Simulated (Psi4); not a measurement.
# S2F2 (SMILES FSSF): OMP2/6-311+G(d,p) (density fitting for correlation)

What is the vertical ionisation energy of S2F2 at OMP2/6-311+G** (density fitting for correlation)? Input form: a Python script.

Program for the calculation: Psi4 1.11.

1 further run of the same task is left out (it didn't finish).

## (1) The system as given

The species is S2F2 (4 atoms), meant as a singlet with charge 0. SMILES: `FSSF`. The coordinates come from a PBE0-D4/def2-TZVP relaxation.

Bond lengths: F1–S2 1.631 Å, S2–S3 1.890 Å, S3–F4 1.631 Å. Angles: F1–S2–S3 108.6°, S2–S3–F4 108.6°.

## (2) A single-point energy at OMP2/6-311+G(d,p) (density fitting for correlation)

File f2s2.py:

```python
import psi4

psi4.set_memory('2200 MB')
psi4.set_num_threads(1)
psi4.core.set_output_file('run.log', False)

m = psi4.geometry("""
0 1
F     -1.783750    -0.199930    -0.621590
S     -0.467670     0.764150    -0.632370
S      1.044990    -0.276390    -0.184720
F      1.206410    -0.287820     1.438680
symmetry c1
""")

psi4.set_options(dict(basis='6-311+G**', puream=True, e_convergence=1e-09, d_convergence=1e-08, scf_type='pk', num_frozen_docc=12))

e_tot, wfn = psi4.energy("omp2", molecule=m, return_wfn=True)
print('E =', round(e_tot, 9))
for k, v in sorted(psi4.core.scalar_variables().items()):
    print(f'{k:45s} {v:18.10f}')
```

On the command line:

```console
python f2s2.py
```

run.log:

```text
=> Loading Basis Set <=

    Name: 6-311+G**
    Role: ORBITAL
    Keyword: BASIS

         ---------------------------------------------------------
                                   SCF
                              RHF Reference
                        1 Threads,   2098 MiB Core
         ---------------------------------------------------------

  ==> Geometry <==

    Molecular point group: c1
    Full point group: C1

    Geometry (in Angstrom), charge = 0, multiplicity = 1:

       Center              X                  Y                   Z               Mass
    ------------   -----------------  -----------------  -----------------  -----------------
         F           -1.857219769958    -0.262007372986    -0.517601813373    18.998403162730
         S           -0.541139769958     0.702072627014    -0.528381813373    31.972071174400
         S            0.971520230042    -0.338467372986    -0.080731813373    31.972071174400
         F            1.132940230042    -0.349897372986     1.542668186627    18.998403162730

  Running in c1 symmetry.

  Rotational constants: A =      0.37924  B =      0.09241  C =      0.08556 [cm^-1]
  Rotational constants: A =  11369.40702  B =   2770.44703  C =   2565.10315 [MHz]
  Nuclear repulsion =  230.128319113788450

  Charge       = 0
  Multiplicity = 1
  Electrons    = 50
  Nalpha       = 25
  Nbeta        = 25

  ==> Algorithm <==

  SCF Algorithm Type is PK.
  DIIS enabled.
  MOM disabled.
  Fractional occupation disabled.
  Guess Type is SAD.
  Energy threshold   = 1.00e-09
  Density threshold  = 1.00e-08
  Integral threshold = 1.00e-12

  ==> Primary Basis <==

  Basis Set: 6-311+G**
    Blend: 6-311+G**
    Number of shells: 48
    Number of basis functions: 104
    Number of Cartesian functions: 108
    Spherical Harmonics?: true
    Max angular momentum: 2

  ==> Integral Setup <==

  Using in-core PK algorithm.
   Calculation information:
      Number of atoms:                   4
      Number of AO shells:              48
      Number of primitives:             88
      Number of atomic orbitals:       108
      Number of basis functions:       104

      Integral cutoff                 1.00e-12
      Number of threads:                 1

  Performing in-core PK
  Using 29817060 doubles for integral storage.
  We computed 528401 shell quartets total.
  Whereas there are 692076 unique shell quartets.

  ==> DiskJK: Disk-Based J/K Matrices <==

    J tasked:                  Yes
    K tasked:                  Yes
    wK tasked:                  No
    Memory [MiB]:             1573
    Schwarz Cutoff:          1E-12

  Minimum eigenvalue in the overlap matrix is 1.0516881574E-03.
  Reciprocal condition number of the overlap matrix is 1.7262210756E-04.
    Using symmetric orthogonalization.

  ==> Pre-Iterations <==

  SCF Guess: Superposition of Atomic Densities via on-the-fly atomic UHF (no occupation information).

   -------------------------
    Irrep   Nso     Nmo
   -------------------------
     A        104     104
   -------------------------
    Total     104     104
   -------------------------

  ==> Iterations <==

                        Total Energy        Delta E     RMS |[F,P]|

   @RHF iter SAD:  -993.60456611180439   -9.93605e+02   0.00000e+00
   @RHF iter   1:  -993.83338741588636   -2.28821e-01   4.58851e-03 ADIIS/DIIS
   @RHF iter   2:  -993.89525445877507   -6.18670e-02   2.87101e-03 ADIIS/DIIS
   @RHF iter   3:  -993.92248062830549   -2.72262e-02   5.59117e-04 ADIIS/DIIS
   @RHF iter   4:  -993.92495991859028   -2.47929e-03   1.67278e-04 ADIIS/DIIS
   @RHF iter   5:  -993.92559048441888   -6.30566e-04   4.98349e-05 DIIS
   @RHF iter   6:  -993.92565863396351   -6.81495e-05   1.64493e-05 DIIS
   @RHF iter   7:  -993.92566449259527   -5.85863e-06   3.52999e-06 DIIS
   @RHF iter   8:  -993.92566469290193   -2.00307e-07   6.62917e-07 DIIS
   @RHF iter   9:  -993.92566470071961   -7.81768e-09   1.77918e-07 DIIS
   @RHF iter  10:  -993.92566470130350   -5.83896e-10   5.05696e-08 DIIS
   @RHF iter  11:  -993.92566470135716   -5.36602e-11   1.58778e-08 DIIS
   @RHF iter  12:  -993.92566470136524   -8.07177e-12   5.91448e-09 DIIS
  Energy and wave function converged.

  ==> Post-Iterations <==

    Orbital Energies [Eh]
    ---------------------

    Doubly Occupied:

       1A    -92.096911     2A    -92.096907     3A    -26.331974
       4A    -26.331973     5A     -9.093891     6A     -9.093500
       7A     -6.775975     8A     -6.775358     9A     -6.773459
      10A     -6.773040    11A     -6.770954    12A     -6.770948
      13A     -1.634030    14A     -1.629940    15A     -1.142036
      16A     -0.908661    17A     -0.753419    18A     -0.718142
      19A     -0.717630    20A     -0.698315    21A     -0.696947
      22A     -0.633122    23A     -0.519018    24A     -0.448081
      25A     -0.435403

    Virtual:

      26A      0.061038    27A      0.065569    28A      0.069035
      29A      0.070073    30A      0.095974    31A      0.101581
      32A      0.121179    33A      0.135834    34A      0.144785
      35A      0.151276    36A      0.193204    37A      0.295380
      38A      0.307753    39A      0.339253    40A      0.354400
      41A      0.375828    42A      0.382010    43A      0.382936
      44A      0.395312    45A      0.400659    46A      0.418094
      47A      0.421164    48A      0.446294    49A      0.504461
      50A      0.515510    51A      0.777543    52A      0.797990
      53A      0.844204    54A      0.850118    55A      0.932939
[... 12 lines of this table left out ...]
      92A      6.942686    93A      8.331478    94A      8.440673
      95A     18.263767    96A     18.264021    97A     18.288423
      98A     18.322192    99A     18.337153   100A     18.424030
     101A     68.715713   102A     68.724598   103A    192.163547
     104A    192.278105

    Final Occupation by Irrep:
              A
    DOCC [    25 ]
    NA   [    25 ]
    NB   [    25 ]

  @RHF Final Energy:  -993.92566470136524

   => Energetics <=

    Nuclear Repulsion Energy =            230.1283191137884501
    One-Electron Energy =               -1834.8687017281886256
    Two-Electron Energy =                 610.8147179130349969
    Total Energy =                       -993.9256647013652355

Computation Completed

Properties will be evaluated at   0.000000,   0.000000,   0.000000 [a0]

Properties computed using the SCF density matrix

 Multipole Moments:

 ------------------------------------------------------------------------------------
     Multipole            Electronic (a.u.)      Nuclear  (a.u.)        Total (a.u.)
 ------------------------------------------------------------------------------------

 L = 1.  Multiply by 2.5417464519 to convert [e a0] to [Debye]
 Dipole X            :         -0.2754782            0.6946095            0.4191313
 Dipole Y            :         -0.2327454            0.5868381            0.3540927
 Dipole Z            :          0.3899030           -0.9830746           -0.5931716
 Magnitude           :                                                    0.8080255

 ------------------------------------------------------------------------------------

	total time  =          2 seconds =       0.03 minutes
  Constructing Basis Sets for DFOCC...

   => Loading Basis Set <=

    Name: (6-311+G** AUX)
    Role: JKFIT
    Keyword: DF_BASIS_SCF

   => Loading Basis Set <=

    Name: (6-311+G** AUX)
    Role: RIFIT
    Keyword: DF_BASIS_CC

  Module DFOCC Options:
  ----------------------------------------------------------------------------
  ACTIVE                        => (empty)
  BASIS_RELATIVISTIC            => (empty)
  BENCH                         => (empty)
  CC_DIIS_MAX_VECS              => (empty)
  CC_DIIS_MIN_VECS              => (empty)
  CC_LAMBDA                     => (empty)
  CC_MAXITER                    => (empty)
  CC_TYPE                       => (empty)
  CHOLESKY                      => FALSE           !
  CHOLESKY_TOLERANCE            => (empty)
  CI_TYPE                       => (empty)
  COMPUT_S2                     => (empty)
  CUBEPROP_BASIS_FUNCTIONS      => (empty)
  CUBEPROP_FILEPATH             => (empty)
  CUBEPROP_ISOCONTOUR_THRESHOLD => (empty)
  CUBEPROP_ORBITALS             => (empty)
  CUBEPROP_TASKS                => (empty)
  CUBIC_BASIS_TOLERANCE         => (empty)
  CUBIC_BLOCK_MAX_POINTS        => (empty)
  CUBIC_GRID_OVERAGE            => (empty)
  CUBIC_GRID_SPACING            => (empty)
  CUTOFF                        => (empty)
  DDX                           => (empty)
  DEBUG                         => (empty)
  DERTYPE                       => (empty)
  DF_BASIS_CC                   => (empty)
  DIE_IF_NOT_CONVERGED          => (empty)
  DKH_ORDER                     => (empty)
  DOCC                          => (empty)
  DO_DIIS                       => (empty)
  DO_LEVEL_SHIFT                => (empty)
  DO_SCS                        => FALSE           !
  DO_SOS                        => FALSE           !
  E3_SCALE                      => (empty)
  EKT_IP                        => (empty)
  EXTERNAL_POTENTIAL_SYMMETRY   => (empty)
  E_CONVERGENCE                 => 1e-09           !
  FREEZE_CORE                   => (empty)
  FREEZE_CORE_POLICY            => (empty)
  FROZEN_DOCC                   => (empty)
  FROZEN_UOCC                   => (empty)
  HESS_TYPE                     => (empty)
  INTEGRAL_CUTOFF               => (empty)
  INTEGRAL_PACKAGE              => (empty)
  LEVEL_SHIFT                   => (empty)
  LINEQ_SOLVER                  => (empty)
  LITERAL_CFOUR                 => (empty)
  LS_THC_BASIS_TOLERANCE        => (empty)
  LS_THC_DF                     => (empty)
  LS_THC_PRUNING_SCHEME         => (empty)
  LS_THC_RADIAL_POINTS          => (empty)
  LS_THC_SPHERICAL_POINTS       => (empty)
  LS_THC_S_EPSILON              => (empty)
  LS_THC_WEIGHTS_TOLERANCE      => (empty)
  MAT_NUM_COLUMN_PRINT          => (empty)
  MAX_MOGRAD_CONVERGENCE        => (empty)
  MAX_RADIAL_MOMENT             => (empty)
  MBIS_D_CONVERGENCE            => (empty)
  MBIS_MAXITER                  => (empty)
  MBIS_PRUNING_SCHEME           => (empty)
  MBIS_RADIAL_POINTS            => (empty)
  MBIS_SPHERICAL_POINTS         => (empty)
  MOLDEN_WITH_VIRTUAL           => (empty)
  MOLDEN_WRITE                  => (empty)
  MO_DIIS_NUM_VECS              => (empty)
  MO_MAXITER                    => (empty)
  MO_STEP_MAX                   => (empty)
  MP2_AMP_TYPE                  => (empty)
  MP2_OS_SCALE                  => (empty)
  MP2_SOS_SCALE                 => (empty)
  MP2_SOS_SCALE2                => (empty)
  MP2_SS_SCALE                  => (empty)
  MP2_TYPE                      => (empty)
  MP_TYPE                       => (empty)
  NAT_ORBS                      => FALSE           !
  NUM_FROZEN_DOCC               => 12              !
  NUM_FROZEN_UOCC               => (empty)
  NUM_GPUS                      => (empty)
  OCC_ORBS_PRINT                => (empty)
  OEPROP                        => (empty)
  OO_SCALE                      => (empty)
  OPT_METHOD                    => (empty)
  ORBITAL_OPTIMIZER_PACKAGE     => (empty)
  ORB_OPT                       => TRUE            !
  ORB_RESP_SOLVER               => (empty)
  ORTH_TYPE                     => (empty)
  PARENT_SYMMETRY               => (empty)
  PCG_BETA_TYPE                 => (empty)
  PCG_CONVERGENCE               => (empty)
  PCG_MAXITER                   => (empty)
  PCM                           => (empty)
  PE                            => (empty)
  PPL_TYPE                      => (empty)
  PRINT                         => (empty)
  PRINT_NOONS                   => (empty)
  PROPERTIES                    => (empty)
  PROPERTIES_ORIGIN             => (empty)
  PUREAM                        => TRUE            !
  QCHF                          => (empty)
  QC_MODULE                     => (empty)
  RAS1                          => (empty)
  RAS2                          => (empty)
  RAS3                          => (empty)
  RAS4                          => (empty)
  READ_SCF_3INDEX               => (empty)
  REGULARIZATION                => (empty)
  REG_PARAM                     => (empty)
  RELATIVISTIC                  => (empty)
  REMP_A                        => (empty)
  RESTRICTED_DOCC               => (empty)
  RESTRICTED_UOCC               => (empty)
  RMS_MOGRAD_CONVERGENCE        => (empty)
  R_CONVERGENCE                 => (empty)
  SCF_TYPE                      => PK              !
  SCREENING                     => (empty)
  SCS_TYPE                      => (empty)
  SOCC                          => (empty)
  SOS_TYPE                      => (empty)
  TRIPLES_IABC_TYPE             => (empty)
  WFN                           => (empty)
  WFN_TYPE                      => DF-OMP2         !
  WRITER_FILE_LABEL             => (empty)
  ZORA_BASIS_TOLERANCE          => (empty)
  ZORA_NR_DEBUG                 => (empty)
  ZORA_PRUNING_SCHEME           => (empty)
  ZORA_RADIAL_POINTS            => (empty)
  ZORA_SPHERICAL_POINTS         => (empty)

	Warning: cc_lambda option is changed to TRUE
	For this residual convergence, default PCG convergence is:     1.00e-07
	For this energy convergence, default RMS orbital gradient is:     3.16e-07
	For this energy convergence, default MAX orbital gradient is:     2.00e-06

 ==============================================================================
 ==============================================================================
 ==============================================================================

                      DF-OMP2 (DF-OO-MP2)

 ==============================================================================
 ==============================================================================
 ==============================================================================

	MO Hessian type is changed to 'HF'
	MO spaces...

	 FC   OCC   VIR   FV
	----------------------
	 12   13    79    0
	Number of basis functions in the DF-HF basis: 500
	Number of basis functions in the DF-CC basis: 506

	Minimum required memory for amplitudes:     24.14 MB

	Computing DF-MP2 energy using SCF MOs (Canonical DF-MP2)...
	=======================================================================
	Nuclear Repulsion Energy (a.u.)    :   230.12831911378845
	DF-HF Energy (a.u.)                :  -993.92566470136524
	REF Energy (a.u.)                  :  -993.92566470136524
	DF-MP2 Correlation Energy (a.u.)   :    -0.68072693822159
	DF-MP2 Total Energy (a.u.)         :  -994.60639163958683
	=======================================================================

	Number of independent-pairs: 2131

 ==============================================================================
 ================ Performing DF-OMP2 iterations... ============================
 ==============================================================================
	            Minimizing DF-MP2-L Functional
	            ------------------------------
 Iter       E_total           DE           RMS MO Grad      MAX MO Grad      RMS T2
 ----    ---------------    ----------     -----------      -----------     ----------
	successfully fired up coupled DIIS...
   1     -994.6252369974     -1.88e-02       8.02e-04         8.86e-03        3.78e-05
   2     -994.6267899149     -1.55e-03       3.35e-04         3.66e-03        1.50e-05
   3     -994.6271495205     -3.60e-04       1.37e-04         2.24e-03        2.66e-06
   4     -994.6271900304     -4.05e-05       1.02e-04         1.91e-03        2.94e-07
   5     -994.6272213195     -3.13e-05       7.88e-05         1.49e-03        2.20e-07
   6     -994.6272610902     -3.98e-05       3.71e-05         5.34e-04        2.74e-07
   7     -994.6272670723     -5.98e-06       2.53e-05         3.50e-04        1.31e-07
   8     -994.6272698186     -2.75e-06       1.62e-05         3.21e-04        8.69e-08
   9     -994.6272707422     -9.24e-07       1.29e-05         2.99e-04        2.53e-08
  10     -994.6272713172     -5.75e-07       1.09e-05         2.80e-04        2.82e-08
[... 18 lines of this table left out ...]
  29     -994.6272732630     -1.44e-10       8.71e-08         1.79e-06        2.55e-10
  30     -994.6272732631     -3.63e-11       6.42e-08         1.15e-06        3.05e-10
  31     -994.6272732631     -1.71e-11       5.11e-08         1.00e-06        1.33e-10
  32     -994.6272732631     -7.16e-12       4.22e-08         7.63e-07        1.93e-10

 ==============================================================================
 ======================== DF-OMP2 ITERATIONS ARE CONVERGED ====================
 ==============================================================================

	Computing MP2 energy using optimized MOs...
	=======================================================================
	Nuclear Repulsion Energy (a.u.)    :   230.12831911378845
	DF-HF Energy (a.u.)                :  -993.92566470136524
	REF Energy (a.u.)                  :  -993.89719306102506
	DF-MP2 Correlation Energy (a.u.)   :    -0.70160856229427
	DF-MP2 Total Energy (a.u.)         :  -994.62727326365950
	=======================================================================

	=======================================================================
	================ DF-OMP2 FINAL RESULTS ================================
	=======================================================================
	Nuclear Repulsion Energy (a.u.)    :   230.12831911378845
	DF-HF Energy (a.u.)                :  -993.92566470136524
	REF Energy (a.u.)                  :  -993.89719306102506
	DF-OMP2 Correlation Energy (a.u.)  :    -0.70160856172367
	Edfomp2 - Eref (a.u.)              :    -0.73008020206385
	DF-OMP2 Total Energy (a.u.)        :  -994.62727326308891
	=======================================================================

	total time  =         28 seconds =       0.47 minutes
```

The script printed:

```text
E = -994.627273263
CURRENT CORRELATION ENERGY                         -0.7016085617
CURRENT ENERGY                                   -994.6272732631
CURRENT REFERENCE ENERGY                         -993.9256647014
DD SOLVATION ENERGY                                 0.0000000000
HF KINETIC ENERGY                                 994.0120151280
HF POTENTIAL ENERGY                             -1987.9376798294
HF TOTAL ENERGY                                  -993.9256647014
HF VIRIAL RATIO                                     1.9999131294
MP2 CORRELATION ENERGY                             -0.6807269382
MP2 DOUBLES ENERGY                                 -0.6807269382
MP2 SINGLES ENERGY                                  0.0000000000
MP2 TOTAL ENERGY                                 -994.6063916396
NUCLEAR REPULSION ENERGY                          230.1283191138
OMP2 CORRELATION ENERGY                            -0.7016085617
OMP2 REFERENCE CORRECTION ENERGY                    0.0284716403
OMP2 TOTAL ENERGY                                -994.6272732631
ONE-ELECTRON ENERGY                             -1834.8687017282
PCM POLARIZATION ENERGY                             0.0000000000
PE ENERGY                                           0.0000000000
SCF ITERATION ENERGY                             -993.9256647014
SCF ITERATIONS                                     12.0000000000
SCF TOTAL ENERGY                                 -993.9256647014
SCS(N)-MP2 CORRELATION ENERGY                     993.9256647014
SCS(N)-MP2 TOTAL ENERGY                             0.0000000000
SCS(N)-OMP2 CORRELATION ENERGY                    993.9256647014
SCS(N)-OMP2 TOTAL ENERGY                            0.0000000000
SCS-MP2 CORRELATION ENERGY                        993.9256647014
SCS-MP2 TOTAL ENERGY                                0.0000000000
SCS-OMP2 CORRELATION ENERGY                       993.9256647014
SCS-OMP2 TOTAL ENERGY                               0.0000000000
SOS-MP2 CORRELATION ENERGY                        993.9256647014
SOS-MP2 TOTAL ENERGY                                0.0000000000
SOS-OMP2 CORRELATION ENERGY                       993.9256647014
SOS-OMP2 TOTAL ENERGY                               0.0000000000
TWO-ELECTRON ENERGY                               610.8147179130
```

Wall time 31 s (1 thread of Intel Xeon at 2.60GHz (Ice Lake), shared host); peak memory 0.41 GiB.

[end of part 1 of 2]
